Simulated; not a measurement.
Born–Oppenheimer molecular dynamics of CH5B (7 atoms, charge 0, multiplicity 1). It starts from a rough guess of a transition structure, not a stationary point.

Theory: UKS PBE-D4/def2-SVP.

| Item | Value |
| --- | --- |
| ensemble | NVE (velocity Verlet) |
| time step | 0.5 fs |
| steps asked | 150 |
| starting velocities drawn for | 100 K |
| seed | 902713 |

Frames 0.5 fs apart, positions in Å.

Velocities at 45.0 fs (Å/ps):

```
B 5.67 -1.14 -1.44
H -21.21 10.58 -35.02
C 1.05 -0.11 11.94
H -39.19 16.77 -3.49
H -3.62 -39.83 13.41
H -18.89 8.72 -62.77
H 9.56 17.36 -38.97
```

```xyz
7
Properties=species:S:1:pos:R:3 time_fs=45.0 energy_less_start_eV=-0.655 T=1113
B -0.115 -0.334 0.690
H -0.237 0.673 1.630
C -0.169 0.336 -0.635
H -0.924 -0.203 -1.458
H -0.095 -1.488 1.236
H -1.221 0.590 -0.140
H 0.400 1.248 -0.596
7
Properties=species:S:1:pos:R:3 time_fs=45.5 energy_less_start_eV=-0.605 T=1036
B -0.112 -0.335 0.689
H -0.247 0.676 1.611
C -0.169 0.335 -0.629
H -0.940 -0.193 -1.459
H -0.098 -1.507 1.242
H -1.229 0.595 -0.172
H 0.405 1.258 -0.617
7
Properties=species:S:1:pos:R:3 time_fs=46.0 energy_less_start_eV=-0.593 T=1016
B -0.109 -0.335 0.690
H -0.254 0.675 1.591
C -0.170 0.335 -0.624
H -0.948 -0.181 -1.460
H -0.101 -1.524 1.244
H -1.236 0.602 -0.203
H 0.409 1.270 -0.640
7
Properties=species:S:1:pos:R:3 time_fs=46.5 energy_less_start_eV=-0.617 T=1053
B -0.106 -0.336 0.692
H -0.259 0.671 1.569
C -0.172 0.334 -0.619
H -0.947 -0.167 -1.459
H -0.104 -1.537 1.244
H -1.240 0.611 -0.233
H 0.413 1.282 -0.665
7
Properties=species:S:1:pos:R:3 time_fs=47.0 energy_less_start_eV=-0.675 T=1144
B -0.103 -0.336 0.695
H -0.262 0.662 1.546
C -0.174 0.333 -0.614
H -0.938 -0.151 -1.458
H -0.109 -1.547 1.241
H -1.242 0.621 -0.262
H 0.414 1.294 -0.692
7
Properties=species:S:1:pos:R:3 time_fs=47.5 energy_less_start_eV=-0.764 T=1280
B -0.101 -0.337 0.698
H -0.263 0.650 1.523
C -0.178 0.331 -0.611
H -0.921 -0.135 -1.457
H -0.114 -1.553 1.234
H -1.243 0.634 -0.289
H 0.414 1.304 -0.721
7
Properties=species:S:1:pos:R:3 time_fs=48.0 energy_less_start_eV=-0.875 T=1450
B -0.098 -0.338 0.703
H -0.261 0.634 1.500
C -0.182 0.330 -0.608
H -0.897 -0.117 -1.455
H -0.120 -1.555 1.225
H -1.243 0.649 -0.315
H 0.411 1.312 -0.750
7
Properties=species:S:1:pos:R:3 time_fs=48.5 energy_less_start_eV=-0.998 T=1639
B -0.095 -0.339 0.708
H -0.257 0.617 1.478
C -0.187 0.329 -0.605
H -0.865 -0.100 -1.454
H -0.125 -1.554 1.213
H -1.241 0.666 -0.338
H 0.406 1.317 -0.779
7
Properties=species:S:1:pos:R:3 time_fs=49.0 energy_less_start_eV=-1.120 T=1827
B -0.092 -0.340 0.714
H -0.250 0.598 1.458
C -0.192 0.328 -0.603
H -0.827 -0.084 -1.455
H -0.131 -1.549 1.198
H -1.239 0.686 -0.358
H 0.398 1.319 -0.809
7
Properties=species:S:1:pos:R:3 time_fs=49.5 energy_less_start_eV=-1.229 T=1995
B -0.089 -0.341 0.721
H -0.242 0.578 1.441
C -0.198 0.328 -0.602
H -0.783 -0.069 -1.457
H -0.137 -1.541 1.181
H -1.236 0.708 -0.376
H 0.388 1.317 -0.838
7
Properties=species:S:1:pos:R:3 time_fs=50.0 energy_less_start_eV=-1.318 T=2133
B -0.087 -0.343 0.728
H -0.232 0.559 1.429
C -0.203 0.328 -0.602
H -0.735 -0.057 -1.462
H -0.143 -1.530 1.162
H -1.234 0.732 -0.391
H 0.375 1.311 -0.866
7
Properties=species:S:1:pos:R:3 time_fs=50.5 energy_less_start_eV=-1.392 T=2248
B -0.084 -0.345 0.735
H -0.221 0.542 1.422
C -0.209 0.328 -0.602
H -0.684 -0.049 -1.472
H -0.149 -1.518 1.141
H -1.231 0.758 -0.403
H 0.360 1.301 -0.893
```

Of the whole run (75 fs, mean temperature of the second half 1900 K): The conserved energy stayed within 1.4 meV per atom of its start (net change 0.34 meV per atom), so the integration is sound. The system heated up, since it started high on the potential surface and ran downhill. A run of 0.075 ps of so small a system gives no equilibrium averages. The orbitals stay closed-shell, which can raise the energy where a bond breaks towards radicals; this wasn't checked here.

The run took 3.2 min on 1 thread of Arm Neoverse V1, with other jobs on the host, peak memory 0.098 GiB.
